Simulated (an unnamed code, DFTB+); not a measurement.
**Isomers of C3H6O3**

2 of its isomers, all singlets with charge 0: A = dimethyl carbonate `COC(=O)OC`; B = methoxymethyl formate `COCOC=O`.

Shapes, held fixed at every level: PBE0-D4/def2-TZVP. Flexible molecules stand in one conformer, not always the lowest. Programs: unnamed code, DFTB+ 25.1.

A:

```xyz
12

C    -1.0179   -1.0055    1.8214
O    -0.1351   -0.0066    1.3237
C     0.0062   -0.0049    0.0026
O    -0.5348   -0.7538   -0.7656
O     0.8499    0.9691   -0.3214
C     1.1006    1.0930   -1.7166
H    -0.6596   -2.0017    1.5591
H    -2.0210   -0.8705    1.4146
H    -1.0262   -0.8775    2.9014
H     1.7986    1.9210   -1.8166
H     0.1772    1.3064   -2.2565
H     1.5392    0.1759   -2.1121
```

B:

```xyz
12

C    -0.4195   -1.7072    0.8066
O    -0.1346   -0.4346    1.3490
C     0.4618    0.4228    0.4717
O    -0.5129    0.8254   -0.5137
C    -0.0748    1.6725   -1.4374
O     1.0353    2.1159   -1.5079
H     0.4854   -2.1624    0.3849
H    -1.1868   -1.6471    0.0296
H    -0.7838   -2.3259    1.6251
H     0.7906    1.3049    1.0213
H     1.3074   -0.0311   -0.0604
H    -0.8913    1.9115   -2.1351
```

Electronic energies in kJ/mol, without zero-point or thermal terms.

(1) Which isomer should be the most stable, and roughly by how much?

Answers

(1) A < B in rising energy, over a span of 60 kJ/mol, by CCSD(T)/CBS estimate. All levels agree on that. The B − A difference spans +59.4 to +70.6 kJ/mol over the levels. The CBS estimate extrapolates MP2 from def2-TZVPP and def2-QZVPP and adds CCSD(T) − MP2 in the triple-zeta set, cores frozen.

| level | kind | B − A |
| --- | --- | --- |
| DFTB2 | semi-empirical | +70.6 |
| HF/def2-TZVPP | Hartree–Fock | +68.9 |
| PBE-D4/def2-TZVPP | GGA | +59.4 |
| r2SCAN-D4/def2-TZVPP | meta-GGA | +65.5 |
| B3LYP-D4/def2-TZVPP | global hybrid | +60.6 |
| PBE0-D4/def2-TZVPP | global hybrid | +64.9 |
| MP2/def2-TZVPP | perturbation theory | +61.7 |
| CCSD(T)/CBS estimate | coupled cluster or CI | +60.2 |

Cost (inputs of 12 atoms), on AMD EPYC 9R45 (Zen 5) or Intel Xeon Platinum 8175M (Skylake/Cascade Lake), where recorded: CCSD(T)/def2-TZVPP single point in the unnamed code (2 runs), 1.9 to 4.1 min each on 4 threads. The times give a sense of scale. Some hosts were shared, so the times are rough. The unnamed code was a development build.
